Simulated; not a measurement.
A nudged elastic band was laid between two geometries of C$_{4}$H$_{7}$N (12 atoms, charge 0, multiplicity 1).

These are results of an electronic-structure code, RKS B3LYP/6-31G, not measurements.

* movable images: 5
* climbing image: yes
* spring: 5.0 eV/Å²
* optimiser: quadratic models (default)
* start path: through a guess of the saddle point
* force threshold: 0.03 eV/Å
* iteration limit: 60
* end points: relaxed

Image 0:

```xyz
12
Properties=species:S:1:pos:R:3
C -1.577 1.961 1.339
C -0.727 1.144 1.051
C 0.282 0.151 0.680
C 0.018 -0.490 -0.706
N 1.060 -1.462 -1.020
H -2.320 2.677 1.598
H 0.329 -0.657 1.420
H 1.279 0.616 0.669
H -0.090 0.317 -1.453
H -0.942 -1.017 -0.671
H 0.792 -2.216 -1.637
H 1.971 -1.079 -1.237
```

Image 6:

```xyz
12
Properties=species:S:1:pos:R:3
C -1.482 2.209 1.357
C -0.794 1.257 1.050
C 0.048 0.123 0.663
C -0.362 -0.445 -0.700
N 0.803 -1.404 -1.093
H -2.094 3.037 1.622
H -0.030 -0.653 1.446
H 1.123 0.458 0.709
H -0.310 0.354 -1.457
H 0.736 -2.228 -0.493
H 0.634 -1.704 -2.054
H 1.804 -1.057 -1.016
```

(1) What changes between the two ends?

(2) Give the energies along the band, and the barrier.

(3) What is the geometry of the highest image?

Answers

(1) Bonds broken: C4–H10. Bonds formed: N5–H10.

(2) The forces met the threshold. The highest image is number 4 of 0 to 6, 357.5 kJ/mol above the first end and 60.0 kJ/mol above the last; the last end lies 297.4 kJ/mol above the first. The profile has 2 maxima (images 1, 4) with wells between them (image 2): this band takes more than one step, which may be the mechanism or a detour left from its start path. Neighbouring images differ by up to 3.6 eV, so the band resolves the path poorly. A vibrational analysis at the climbing image gives one clearly imaginary mode, 1171i cm⁻¹: a first-order saddle point. The orbitals stay closed-shell, which can raise the energy where a bond breaks towards radicals; this wasn't checked here. Limits of this set-up: no polarisation functions.

```tsv
image	path coordinate (Å)	energy (kJ/mol)	C4–H10 (Å)	N5–H10 (Å)
0	0.00	0.0	1.10	2.08
1	1.16	9.4	1.10	2.12
2	2.33	2.0	1.10	2.11
3	3.49	6.8	1.10	2.12
4	4.66	357.5	1.50	1.11
5	5.60	309.7	2.09	1.02
6	6.55	297.4	2.10	1.02
```

(3) 
```xyz
12
Properties=species:S:1:pos:R:3
C -1.534 2.141 1.420
C -0.740 1.291 1.071
C 0.213 0.272 0.619
C -0.367 -0.481 -0.584
N 0.897 -1.561 -1.141
H -2.234 2.879 1.731
H 0.407 -0.424 1.449
H 1.183 0.763 0.398
H -0.476 0.189 -1.448
H -0.121 -1.925 -0.906
H 1.208 -1.457 -2.102
H 1.640 -1.741 -0.474
```

Time of the run: 5.4 min on 1 thread of Arm Neoverse V1, on a shared host, peak memory 0.13 GiB.
